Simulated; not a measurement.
Species: C2H8BN (charge 0, singlet). SMILES: CB(C)N
Geometry from a B3LYP-D3(BJ)/def2-TZVP optimisation:
```
B
N 1 1.4003
H 2 1.0067 1 123.21
H 2 1.0067 3 113.57 1 -180.00
C 1 1.5804 2 119.63 3 0.00
H 5 1.0930 1 114.13 2 0.00
H 5 1.0948 6 107.64 1 123.25
H 5 1.0948 6 107.64 7 113.50
C 1 1.5804 2 119.63 3 -180.00
H 9 1.0930 1 114.13 2 0.00
H 9 1.0948 10 107.64 1 -123.25
H 9 1.0948 10 107.64 11 -113.50
```


Wanted: enthalpy of formation at 298 K (from the atomisation energy, B3LYP-D3(BJ)/def2-TZVP harmonic zero-point and thermal terms from the program, and the atoms' enthalpies of formation in the G2/97 table, which holds older values for B and Si; no spin-orbit terms, and no core term in the frozen-core levels), in kcal/mol. Valence correlation only, unless marked. Open shells are spin-unrestricted. Spin-orbit coupling is left out. No relativistic terms. The coupled-cluster limit lacks core correlation, which all-electron functionals hold. CBS marks a two-point X^-3 extrapolation of the correlation energy; Hartree-Fock from the larger set. The bracket is a focal-point correction in the basis named.

| level | program | enthalpy of formation at 298 K (kcal/mol) |
|---|---|---|
| r2SCAN/def2-TZVPD | unnamed code | -49.9 |
| B3LYP-D3(BJ)/def2-TZVPD | unnamed code + dftd3 | -55.4 |
| r2SCAN0/def2-TZVPD | unnamed code | -39.3 |
| HSE06-D4/def2-TZVPD | unnamed code + dftd4 | -55.3 |

Task: Estimate the value at RI-MP2/CBS(aug-cc-pVTZ,aug-cc-pVQZ)+[CCSD(T)-MP2]/aug-cc-pVTZ as computed with an electronic-structure code.

Result: -48.0 kcal/mol
